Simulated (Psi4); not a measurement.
# CH5BF− (SMILES [BH3-]CF) at BHLYP/aug-cc-pVDZ

What is the energy change on altering one bond length of CH5BF− at BHLYP/aug-cc-pVDZ? 

The results are computed with Psi4 1.11.

## (1) Starting point

CH5BF−: 8 atoms, total charge -1, spin state singlet. SMILES: `[BH3-]CF`. The shape is that of a GFN2-xTB optimisation.

Bond lengths: B1–C2 1.647 Å, C2–F3 1.416 Å, B1–H4 1.217 Å, B1–H5 1.217 Å, B1–H6 1.226 Å, C2–H7 1.100 Å, C2–H8 1.101 Å. Some angles: B1–C2–F3 115.9°, B1–C2–H7 112.4°, B1–C2–H8 112.5°, F3–C2–H7 103.9°, F3–C2–H8 103.9°, C2–B1–H4 110.7°, C2–B1–H5 110.6°, C2–B1–H6 105.8°, H7–C2–H8 107.3°, H4–B1–H5 110.4°.

## (2) Energy and forces at BHLYP/aug-cc-pVDZ

Input file ch5bf.json:

```json
{
  "schema_name": "qcschema_input",
  "schema_version": 1,
  "molecule": {
    "schema_name": "qcschema_molecule",
    "schema_version": 2,
    "symbols": ["B", "C", "F", "H", "H", "H", "H", "H"],
    "geometry": [-1.04271308, 1.01960173, -0.70505682, 0.91678173, -0.93250425, 0.72193207, 2.91083964, -1.89377014, -0.7804002, -2.1058541, -0.03074584, -2.45324245, 0.07301902, 2.88789836, -1.45013803, -2.60215287, 1.63206197, 0.8956357, 1.88677815, -0.04561799, 2.3335283, -0.03666069, -2.63690494, 1.43774143],
    "molecular_charge": -1,
    "molecular_multiplicity": 1,
    "fix_symmetry": "c1"
  },
  "driver": "gradient",
  "model": {
    "method": "bhhlyp",
    "basis": "aug-cc-pVDZ"
  },
  "keywords": {
    "puream": true,
    "e_convergence": 1e-09,
    "d_convergence": 1e-08,
    "scf_type": "pk",
    "dft_radial_points": 99,
    "dft_spherical_points": 590,
    "scf_properties": ["DIPOLE", "MULLIKEN_CHARGES", "MAYER_INDICES"]
  }
}
```

The run is started by

```console
$ psi4 --qcschema ch5bf.json -n 1 --memory 1600MB
```

stdout:

```text
Psi4 1.11 release

gradient() will perform analytic gradient computation.

   => Loading Basis Set <=

    Name: AUG-CC-PVDZ
    Role: ORBITAL
    Keyword: BASIS

         ---------------------------------------------------------
                                   SCF
                              RKS Reference
                        1 Threads,   1525 MiB Core
         ---------------------------------------------------------

  ==> Geometry <==

    Molecular point group: c1
    Full point group: C1

    Geometry (in Bohr), charge = -1, multiplicity = 1:

       Center              X                  Y                   Z               Mass
    ------------   -----------------  -----------------  -----------------  -----------------
         B           -2.148344911472     1.744894404863    -0.425423568877    11.009305360000
         C           -0.188850101472    -0.207211575137     1.001565321123    12.000000000000
         F            1.805207808528    -1.168477465137    -0.500766948877    18.998403162730
         H           -3.211485931472     0.694546834863    -2.173609198877     1.007825032230
         H           -1.032612811472     3.613191034863    -1.170504778877     1.007825032230
         H           -3.707784701472     2.357354644863     1.175268951123     1.007825032230
         H            0.781146318528     0.679674684863     2.613161551123     1.007825032230
         H           -1.142292521472    -1.911612265137     1.717374681123     1.007825032230

  Running in c1 symmetry.

  Rotational constants: A =      1.18469  B =      0.27119  C =      0.24361 [cm^-1]
  Rotational constants: A =  35516.16574  B =   8130.00405  C =   7303.34744 [MHz]
  Nuclear repulsion =   69.147873272336682

  Charge       = -1
  Multiplicity = 1
  Electrons    = 26
  Nalpha       = 13
  Nbeta        = 13

  ==> Algorithm <==

  SCF Algorithm Type is PK.
  DIIS enabled.
  MOM disabled.
  Fractional occupation disabled.
  Guess Type is SAD.
  Energy threshold   = 1.00e-09
  Density threshold  = 1.00e-08
  Integral threshold = 1.00e-12

  ==> Primary Basis <==

  Basis Set: AUG-CC-PVDZ
    Blend: AUG-CC-PVDZ
    Number of shells: 52
    Number of basis functions: 114
    Number of Cartesian functions: 120
    Spherical Harmonics?: true
    Max angular momentum: 2

  ==> DFT Potential <==

   => LibXC <=

    Version 7.1.2

   => Composite Functional: BHANDHLYP <=

    BHandHLYP Hyb-GGA Exchange-Correlation Functional

    Defined through Gaussian implementation.

    Deriv               =              1
    GGA                 =           TRUE
    Meta                =          FALSE

    Exchange Hybrid     =           TRUE
    MP2 Hybrid          =          FALSE

   => Exchange Functionals <=

    0.5000         Becke 88

   => Exact (HF) Exchange <=

    0.5000               HF

   => Correlation Functionals <=

    1.0000   Lee, Yang & Parr

   => LibXC Density Thresholds  <==

    XC_HYB_GGA_XC_BHANDHLYP:  1.00E-15

   => Molecular Quadrature <=

    Radial Scheme          =       TREUTLER
    Pruning Scheme         =           NONE
    Nuclear Scheme         =       TREUTLER

    Blocking Scheme        =         OCTREE
    BS radius alpha        =              1
    Pruning alpha          =              1
    Radial Points          =             99
    Spherical Points       =            590
    Total Points           =         447997
    Total Blocks           =           3176
    Max Points             =            256
    Max Functions          =            114
    Weights Tolerance      =       1.00E-15

  ==> Integral Setup <==

  Using in-core PK algorithm.
   Calculation information:
      Number of atoms:                   8
      Number of AO shells:              52
      Number of primitives:            110
      Number of atomic orbitals:       120
      Number of basis functions:       114

      Integral cutoff                 1.00e-12
      Number of threads:                 1

  Performing in-core PK
  Using 42974580 doubles for integral storage.
  We computed 949444 shell quartets total.
  Whereas there are 950131 unique shell quartets.

  ==> DiskJK: Disk-Based J/K Matrices <==

    J tasked:                  Yes
    K tasked:                  Yes
    wK tasked:                  No
    Memory [MiB]:             1029
    Schwarz Cutoff:          1E-12

  Cached 7.7% of DFT collocation blocks in 0.107 [GiB].

  Minimum eigenvalue in the overlap matrix is 5.4718636035E-05.
  Reciprocal condition number of the overlap matrix is 5.0118251116E-06.
    Using symmetric orthogonalization.

  ==> Pre-Iterations <==

  SCF Guess: Superposition of Atomic Densities via on-the-fly atomic UHF (no occupation information).

   -------------------------
    Irrep   Nso     Nmo
   -------------------------
     A        114     114
   -------------------------
    Total     114     114
   -------------------------

  ==> Iterations <==

                        Total Energy        Delta E     RMS |[F,P]|

   @RKS iter SAD:  -164.88286249372399   -1.64883e+02   0.00000e+00
   @RKS iter   1:  -165.49016983626200   -6.07307e-01   5.55589e-03 DIIS/ADIIS
   @RKS iter   2:  -165.54238392303927   -5.22141e-02   4.96188e-03 DIIS/ADIIS
   @RKS iter   3:  -165.75288879254938   -2.10505e-01   4.54813e-04 DIIS/ADIIS
   @RKS iter   4:  -165.75424473804893   -1.35595e-03   1.76043e-04 DIIS/ADIIS
   @RKS iter   5:  -165.75448306759216   -2.38330e-04   3.98318e-05 DIIS
   @RKS iter   6:  -165.75449325074285   -1.01832e-05   1.87622e-05 DIIS
   @RKS iter   7:  -165.75449526919445   -2.01845e-06   3.38552e-06 DIIS
   @RKS iter   8:  -165.75449539014588   -1.20951e-07   5.49559e-07 DIIS
   @RKS iter   9:  -165.75449539454456   -4.39869e-09   1.12797e-07 DIIS
   @RKS iter  10:  -165.75449539471632   -1.71752e-10   1.84648e-08 DIIS
   @RKS iter  11:  -165.75449539472331   -6.99174e-12   3.25197e-09 DIIS
  Energy and wave function converged.

  ==> Post-Iterations <==

   Electrons on quadrature grid:
      Ntotal   =   26.0000007540 ; deviation = 7.540e-07

    Orbital Energies [Eh]
    ---------------------

    Doubly Occupied:

       1A    -25.103573     2A    -10.436448     3A     -6.793548
       4A     -1.140660     5A     -0.580424     6A     -0.375561
       7A     -0.358423     8A     -0.356462     9A     -0.287410
      10A     -0.222057    11A     -0.138655    12A     -0.133122
      13A     -0.128294

    Virtual:

      14A      0.130385    15A      0.142985    16A      0.143376
      17A      0.154190    18A      0.170408    19A      0.175323
      20A      0.200218    21A      0.214676    22A      0.221878
      23A      0.254764    24A      0.274162    25A      0.274900
      26A      0.289805    27A      0.350836    28A      0.352473
      29A      0.368755    30A      0.373636    31A      0.395150
      32A      0.408556    33A      0.417786    34A      0.423259
      35A      0.459337    36A      0.460933    37A      0.485567
      38A      0.517300    39A      0.518605    40A      0.530535
      41A      0.565694    42A      0.568886    43A      0.580929
      44A      0.591774    45A      0.606196    46A      0.611193
      47A      0.627224    48A      0.643362    49A      0.654095
      50A      0.676287    51A      0.708039    52A      0.713811
      53A      0.731684    54A      0.738064    55A      0.758516
      56A      0.792837    57A      0.804133    58A      0.811768
      59A      0.813174    60A      0.846052    61A      0.869138
      62A      0.910615    63A      0.961541    64A      1.002029
      65A      1.003635    66A      1.075791    67A      1.117726
      68A      1.149890    69A      1.205053    70A      1.293032
      71A      1.296375    72A      1.328395    73A      1.377761
      74A      1.397219    75A      1.450241    76A      1.480891
      77A      1.548368    78A      1.595946    79A      1.607556
      80A      1.682391    81A      1.751773    82A      1.780065
      83A      1.815234    84A      1.849270    85A      1.876827
      86A      1.917128    87A      1.922827    88A      1.956621
      89A      1.981773    90A      2.081648    91A      2.087542
      92A      2.134841    93A      2.168089    94A      2.181699
      95A      2.234989    96A      2.285121    97A      2.325417
      98A      2.381407    99A      2.521071   100A      2.529923
     101A      2.560385   102A      2.584525   103A      2.586401
     104A      2.686398   105A      2.728603   106A      2.793936
     107A      2.877335   108A      2.975509   109A      3.511592
     110A      4.917489   111A      4.921555   112A      4.996737
     113A      5.013938   114A      5.034955

    Final Occupation by Irrep:
              A
    DOCC [    13 ]
    NA   [    13 ]
    NB   [    13 ]

  @RKS Final Energy:  -165.75449539472331

   => Energetics <=

    Nuclear Repulsion Energy =             69.1478732723366818
    One-Electron Energy =                -369.4922428194907980
    Two-Electron Energy =                 145.9966663627888863
    DFT Exchange-Correlation Energy =     -11.4067922103581072
    Empirical Dispersion Energy =           0.0000000000000000
    VV10 Nonlocal Energy =                  0.0000000000000000
    Total Energy =                       -165.7544953947233068

Computation Completed

Properties will be evaluated at   0.000000,   0.000000,   0.000000 [a0]

Properties computed using the SCF density matrix

 Multipole Moments:

 ------------------------------------------------------------------------------------
     Multipole            Electronic (a.u.)      Nuclear  (a.u.)        Total (a.u.)
 ------------------------------------------------------------------------------------

 L = 1.  Multiply by 2.5417464519 to convert [e a0] to [Debye]
 Dipole X            :          5.2283120           -3.9409845            1.2873275
 Dipole Y            :         -3.5854304            2.3980603           -1.1873701
 Dipole Z            :         -0.8725686            1.5370627            0.6644941
 Magnitude           :                                                    1.8731290

 ------------------------------------------------------------------------------------
  Mulliken Charges: (a.u.)
   Center  Symbol    Alpha    Beta     Spin     Total
       1     B     3.58906  3.58906  0.00000 -2.17811
       2     C     2.47267  2.47267  0.00000  1.05466
       3     F     4.78635  4.78635  0.00000 -0.57269
       4     H     0.21776  0.21776  0.00000  0.56448
       5     H     0.21786  0.21786  0.00000  0.56428
       6     H     0.23632  0.23632  0.00000  0.52736
       7     H     0.74018  0.74018  0.00000 -0.48035
       8     H     0.73981  0.73981  0.00000 -0.47962

   Total alpha = 13.00000, Total beta = 13.00000, Total charge = -1.00000

  Mayer Bond Indices:

  Irrep: 1 Size: 8 x 8

                 1                   2                   3                   4                   5

    1     0.00000000000000     0.99947000740184    -0.02919405682241     0.62171549558923     0.62212768426463
    2     0.99947000740184     0.00000000000000     0.42813502862559     0.03241504369338     0.03276100535685
    3    -0.02919405682241     0.42813502862559     0.00000000000000     0.00572769484487     0.00549971417723
    4     0.62171549558923     0.03241504369338     0.00572769484487     0.00000000000000     0.03417282232318
    5     0.62212768426463     0.03276100535685     0.00549971417723     0.03417282232318     0.00000000000000
    6     0.71014835808569     0.01474143845287     0.00394360649193     0.03258859786846     0.03272031717043
    7    -0.18372747702259     0.87974385763727     0.00511111772164     0.02564536051480     0.02268874046878
    8    -0.18318284709746     0.87968028392101     0.00506842418334     0.02236846466258     0.02573096464875

                 6                   7                   8

    1     0.71014835808569    -0.18372747702259    -0.18318284709746
    2     0.01474143845287     0.87974385763727     0.87968028392101
    3     0.00394360649193     0.00511111772164     0.00506842418334
    4     0.03258859786846     0.02564536051480     0.02236846466258
    5     0.03272031717043     0.02268874046878     0.02573096464875
    6     0.00000000000000     0.03785634138912     0.03750527879655
    7     0.03785634138912     0.00000000000000    -0.06506450258400
    8     0.03750527879655    -0.06506450258400     0.00000000000000

  Atomic Valences:

 #  #
 Irrep: 1
      1:    2.557357164398950
      2:    3.266946665088822
      3:    0.424291529222178
      4:    0.774633479496516
      5:    0.775701248409855
      6:    0.869503938255053
      7:    0.722253438125030
      8:    0.722106066530777

	total time  =         33 seconds =       0.55 minutes

         ------------------------------------------------------------
                                   SCF GRAD
         ------------------------------------------------------------

  ==> Geometry <==

    Molecular point group: c1
    Full point group: C1

    Geometry (in Bohr), charge = -1, multiplicity = 1:

       Center              X                  Y                   Z               Mass
    ------------   -----------------  -----------------  -----------------  -----------------
         B           -2.148344911472     1.744894404863    -0.425423568877    11.009305360000
         C           -0.188850101472    -0.207211575137     1.001565321123    12.000000000000
         F            1.805207808528    -1.168477465137    -0.500766948877    18.998403162730
         H           -3.211485931472     0.694546834863    -2.173609198877     1.007825032230
         H           -1.032612811472     3.613191034863    -1.170504778877     1.007825032230
         H           -3.707784701472     2.357354644863     1.175268951123     1.007825032230
         H            0.781146318528     0.679674684863     2.613161551123     1.007825032230
         H           -1.142292521472    -1.911612265137     1.717374681123     1.007825032230

  Nuclear repulsion =   69.147873272336682

  ==> Basis Set <==

  Basis Set: AUG-CC-PVDZ
    Blend: AUG-CC-PVDZ
    Number of shells: 52
    Number of basis functions: 114
    Number of Cartesian functions: 120
    Spherical Harmonics?: true
    Max angular momentum: 2

  ==> DirectJKGrad: Integral-Direct SCF Gradients <==

    Gradient:                    1
    J tasked:                  Yes
    K tasked:                  Yes
    wK tasked:                  No
    Integrals threads:           1
    Schwarz Cutoff:          1E-12

  ==> DFT Potential <==

   => LibXC <=

    Version 7.1.2

   => Composite Functional: BHANDHLYP <=

    BHandHLYP Hyb-GGA Exchange-Correlation Functional

    Defined through Gaussian implementation.

    Deriv               =              1
    GGA                 =           TRUE
    Meta                =          FALSE

    Exchange Hybrid     =           TRUE
    MP2 Hybrid          =          FALSE

   => Exchange Functionals <=

    0.5000         Becke 88

   => Exact (HF) Exchange <=

    0.5000               HF

   => Correlation Functionals <=

    1.0000   Lee, Yang & Parr

   => LibXC Density Thresholds  <==

    XC_HYB_GGA_XC_BHANDHLYP:  1.00E-15

   => Molecular Quadrature <=

    Radial Scheme          =       TREUTLER
    Pruning Scheme         =           NONE
    Nuclear Scheme         =       TREUTLER

    Blocking Scheme        =         OCTREE
    BS radius alpha        =              1
    Pruning alpha          =              1
    Radial Points          =             99
    Spherical Points       =            590
    Total Points           =         447997
    Total Blocks           =           3176
    Max Points             =            256
    Max Functions          =            114
    Weights Tolerance      =       1.00E-15

  -Total Gradient:
     Atom            X                  Y                   Z
    ------   -----------------  -----------------  -----------------
       1       -0.010932641704     0.010519163294    -0.006676757323
       2        0.014221595297    -0.008227405111    -0.006673347495
       3       -0.009449210459     0.003508422302     0.010171106543
       4        0.003700519462     0.003481953014     0.005830672593
       5       -0.003600618696    -0.006339165246     0.002376806979
       6        0.004005145823    -0.001526606303    -0.004346430657
       7        0.001668893870     0.000240392783    -0.000073888226
       8        0.000395551249    -0.001662113893    -0.000612634489

	total time  =         12 seconds =       0.20 minutes

    Psi4 run time: 0:00:45.87
```

The result, in JSON:

```text
{
 "driver": "gradient",
 "model": {
  "method": "bhhlyp",
  "basis": "aug-cc-pVDZ"
 },
 "success": true,
 "return_result": [-0.010932641703656834, 0.010519163294473818, -0.006676757322891871, 0.01422159529697032, -0.008227405111124336, -0.006673347495218038, -0.009449210458521456, 0.0035084223018190946, 0.010171106543125336, 0.003700519462373819, 0.0034819530138451085, 0.005830672592975483, -0.0036006186957055764, -0.006339165246057404, 0.0023768069789946167, 0.004005145822820147, -0.0015266063033441551, -0.004346430657191147, 0.0016688938704380388, 0.00024039278290943072, -7.388822586479327e-05, 0.00039555124866309105, -0.0016621138928273327, -0.0006126344888459645],
 "properties": {
  "calcinfo_nbasis": 114,
  "calcinfo_nmo": 114,
  "calcinfo_nalpha": 13,
  "calcinfo_nbeta": 13,
  "calcinfo_natom": 8,
  "nuclear_repulsion_energy": 69.14787327233668,
  "return_energy": -165.7544953947233,
  "return_gradient": [-0.010932641703656834, 0.010519163294473818, -0.006676757322891871, 0.01422159529697032, -0.008227405111124336, -0.006673347495218038, -0.009449210458521456, 0.0035084223018190946, 0.010171106543125336, 0.003700519462373819, 0.0034819530138451085, 0.005830672592975483, -0.0036006186957055764, -0.006339165246057404, 0.0023768069789946167, 0.004005145822820147, -0.0015266063033441551, -0.004346430657191147, 0.0016688938704380388, 0.00024039278290943072, -7.388822586479327e-05, 0.00039555124866309105, -0.0016621138928273327, -0.0006126344888459645],
  "scf_one_electron_energy": -369.4922428194908,
  "scf_two_electron_energy": 145.9966663627889,
  "scf_xc_energy": -11.406792210358107,
  "scf_dipole_moment": [1.2873274890288355, -1.1873700718253732, 0.6644941477086723],
  "scf_total_energy": -165.7544953947233,
  "scf_total_gradient": [-0.010932641703656834, 0.010519163294473818, -0.006676757322891871, 0.01422159529697032, -0.008227405111124336, -0.006673347495218038, -0.009449210458521456, 0.0035084223018190946, 0.010171106543125336, 0.003700519462373819, 0.0034819530138451085, 0.005830672592975483, -0.0036006186957055764, -0.006339165246057404, 0.0023768069789946167, 0.004005145822820147, -0.0015266063033441551, -0.004346430657191147, 0.0016688938704380388, 0.00024039278290943072, -7.388822586479327e-05, 0.00039555124866309105, -0.0016621138928273327, -0.0006126344888459645],
  "scf_iterations": 11
 }
}
```

It took 47 s on 1 thread of AMD EPYC 7R43 (Zen 3), shared host; peak memory 0.68 GiB.

(Part 1 of 2 ends here.)
